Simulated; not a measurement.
# Nudged elastic band run: H$_{3}$NOSi

Input file:

```yaml
crystal:
  periodic: [false, false, false]
  atoms:
    - { symbol: "N", position_ang: [-1.228644, -0.534764, -0.242177] }
    - { symbol: Si, position_ang: [0.205395, 0.164979, -0.291361] }
    - { symbol: O, position_ang: [1.114412, 0.290418, 1.073991] }
    - { symbol: H, position_ang: [-1.825896, -0.635158, -1.059299] }
    - { symbol: H, position_ang: [1.036793, 0.803412, -1.342329] }
    - { symbol: H, position_ang: [0.69793, -0.088877, 1.861186] }
basis:
  gaussian: { orbitals: def2-SVP }
hamiltonian:
  xc: r2scan
neb:
  order_check: false
  images: 9
  f_tol: 0.05
  max_iterations: 60
  final_atoms:
    - { symbol: "N", position_ang: [-1.40793241, -0.58494851, -0.39923474] }
    - { symbol: Si, position_ang: [0.03303956, 0.04799553, -0.14107763] }
    - { symbol: O, position_ang: [0.64983676, -0.00318357, 1.3836946] }
    - { symbol: H, position_ang: [-1.82589461, -0.57426843, -1.32698161] }
    - { symbol: H, position_ang: [1.02849464, 0.72734696, -1.02577298] }
    - { symbol: H, position_ang: [1.52244607, 0.38706801, 1.50938335] }
  initial_path:
    images:
      - { positions_ang: [[-1.228644, -0.534764, -0.242177], [0.205395, 0.164979, -0.291361], [1.114412, 0.290418, 1.073991], [-1.825896, -0.635158, -1.059299], [1.036793, 0.803412, -1.342329], [0.69793, -0.088877, 1.861186]] }
      - { positions_ang: [[-1.25944608, -0.52077871, -0.25494762], [0.18314236, 0.16862339, -0.28713654], [1.03613397, 0.33219745, 1.09588942], [-1.83442516, -0.64841627, -1.07871169], [1.06844902, 0.77147335, -1.29166191], [0.80613588, -0.10308921, 1.81657934]] }
      - { positions_ang: [[-1.29024815, -0.50679343, -0.26771824], [0.16088972, 0.17226777, -0.28291209], [0.95785594, 0.3739769, 1.11778784], [-1.84295432, -0.66167454, -1.09812439], [1.10010505, 0.73953471, -1.24099481], [0.91434177, -0.11730141, 1.77197268]] }
      - { positions_ang: [[-1.32105023, -0.49280814, -0.28048886], [0.13863708, 0.17591216, -0.27868763], [0.87957791, 0.41575635, 1.13968626], [-1.85148348, -0.67493281, -1.11753708], [1.13176107, 0.70759606, -1.19032772], [1.02254765, -0.13151362, 1.72736603]] }
      - { positions_ang: [[-1.35185231, -0.47882286, -0.29325948], [0.11638445, 0.17955654, -0.27446317], [0.80129988, 0.45753581, 1.16158468], [-1.86001265, -0.68819108, -1.13694977], [1.16341709, 0.67565741, -1.13966062], [1.13075353, -0.14572582, 1.68275937]] }
      - { positions_ang: [[-1.38265438, -0.46483757, -0.3060301], [0.09413181, 0.18320093, -0.27023871], [0.72302185, 0.49931526, 1.1834831], [-1.86854181, -0.70144935, -1.15636247], [1.19507312, 0.64371876, -1.08899353], [1.23895942, -0.15993803, 1.63815271]] }
      - { positions_ang: [[-1.38770999, -0.48885976, -0.32467103], [0.08191336, 0.15615985, -0.2444065], [0.70838483, 0.39881549, 1.2235254], [-1.86001237, -0.67601316, -1.1904863], [1.16175742, 0.6604444, -1.07634942], [1.29565675, -0.05053682, 1.61239884]] }
      - { positions_ang: [[-1.39276559, -0.51288195, -0.34331196], [0.06969491, 0.12911877, -0.21857428], [0.69374781, 0.29831573, 1.2635677], [-1.85148293, -0.65057698, -1.22461013], [1.12844173, 0.67717004, -1.06370531], [1.35235408, 0.05886439, 1.58664497]] }
      - { positions_ang: [[-1.3978212, -0.53690414, -0.36195289], [0.05747646, 0.10207769, -0.19274206], [0.6791108, 0.19781596, 1.30361], [-1.84295349, -0.6251408, -1.25873395], [1.09512603, 0.69389568, -1.0510612], [1.40905141, 0.1682656, 1.5608911]] }
      - { positions_ang: [[-1.4028768, -0.56092632, -0.38059381], [0.04525801, 0.07503661, -0.16690984], [0.66447378, 0.0973162, 1.3436523], [-1.83442405, -0.59970461, -1.29285778], [1.06181033, 0.71062132, -1.03841709], [1.46574874, 0.2776668, 1.53513722]] }
      - { positions_ang: [[-1.40793241, -0.58494851, -0.39923474], [0.03303956, 0.04799553, -0.14107763], [0.64983676, -0.00318357, 1.3836946], [-1.82589461, -0.57426843, -1.32698161], [1.02849464, 0.72734696, -1.02577298], [1.52244607, 0.38706801, 1.50938335]] }
```

Command:

```bash
$ dft run input.yaml --threads 1 --pin off --max-ram 2048MiB --backend cpu --events-out ev --progress --plain --runs-dir out
```

Output, in part (warnings, iteration lines, the closing report on the highest movable image, with atoms numbered from 0):

```
NEB end point (image 0): max|allowed force component| = 4.840e-3 eV/Å (the criterion of neb.relax_end_points is 1.000e-2)
NEB end point (image 10): max|allowed force component| = 3.589e-3 eV/Å (the criterion of neb.relax_end_points is 1.000e-2)
NEB iter   1: max|band force component| = 1.870e1 eV/Å  barrier→ = 1.8914 eV  barrier← = 1.7211 eV  Δτ_max = 0.1645 Å  (285 SCF iters)
NEB iter   2: max|band force component| = 7.542e-1 eV/Å  barrier→ = 0.3217 eV  barrier← = 0.1513 eV  Δτ_max = 0.1013 Å  (276 SCF iters)
NEB iter   3: max|band force component| = 4.649e-1 eV/Å  barrier→ = 0.2942 eV  barrier← = 0.1239 eV  CI = image 6  Δτ_max = 0.1770 Å  (261 SCF iters)
NEB iter   4: max|band force component| = 9.246e-1 eV/Å  barrier→ = 0.3970 eV  barrier← = 0.2267 eV  CI = image 8  Δτ_max = 0.0916 Å  (263 SCF iters)
NEB iter   5: max|band force component| = 7.461e-1 eV/Å  barrier→ = 0.2836 eV  barrier← = 0.1133 eV  CI = image 5  Δτ_max = 0.0977 Å  (259 SCF iters)
NEB iter   6: max|band force component| = 1.615e-1 eV/Å  barrier→ = 0.2813 eV  barrier← = 0.1109 eV  CI = image 5  Δτ_max = 0.0139 Å  (260 SCF iters)
NEB iter   7: max|band force component| = 1.391e-1 eV/Å  barrier→ = 0.2808 eV  barrier← = 0.1104 eV  CI = image 5  Δτ_max = 0.0462 Å  (269 SCF iters)
NEB iter   8: max|band force component| = 7.688e-2 eV/Å  barrier→ = 0.2802 eV  barrier← = 0.1099 eV  CI = image 5  Δτ_max = 0.0151 Å  (266 SCF iters)
NEB iter   9: max|band force component| = 3.251e-2 eV/Å  barrier→ = 0.2797 eV  barrier← = 0.1093 eV  CI = image 5  Δτ_max = 0.0000 Å  (504 SCF iters)
Total energy: -11455.47769702 eV, -420.9810405638 hartree
Atom 0 at    -1.386410    -0.478675    -0.326857 Å, force    -0.007284    -0.009702     0.030583 eV/Å
Atom 1 at     0.080874     0.144335    -0.193363 Å, force     0.001358     0.008091    -0.033241 eV/Å
Atom 2 at     0.706663     0.474996     1.288467 Å, force     0.002126     0.016177     0.015080 eV/Å
Atom 3 at    -1.789591    -0.615965    -1.252837 Å, force    -0.006897     0.000116    -0.028439 eV/Å
Atom 4 at     1.052632     0.587291    -1.234262 Å, force    -0.001839    -0.002616     0.001920 eV/Å
Atom 5 at     1.335823    -0.111972     1.718863 Å, force     0.012535    -0.012067     0.014097 eV/Å
Dipole moment:     0.571154    -0.060872    -0.157909 e Å
```

The forces met the threshold. A vibrational analysis at the climbing image gives one clearly imaginary mode, 404i cm⁻¹: a first-order saddle point.

Final band (atoms are numbered from 1 in the order of the input):

```tsv
image	path coordinate (Å)	energy (kcal/mol)	dihedral N1–Si2–O3–H6 (°)
0	0.00	0.0	0
1	0.20	0.6	14
2	0.40	2.2	34
3	0.59	4.3	57
4	0.79	5.9	79
5	0.99	6.4	100
6	1.15	6.2	117
7	1.31	5.5	133
8	1.48	4.8	148
9	1.64	4.2	164
10	1.80	3.9	180
```

Run time: 2.9 min on 1 thread of Intel(R) Xeon(R) Platinum 8488C (Sapphire Rapids) (shared host), peak memory 0.12 GiB.
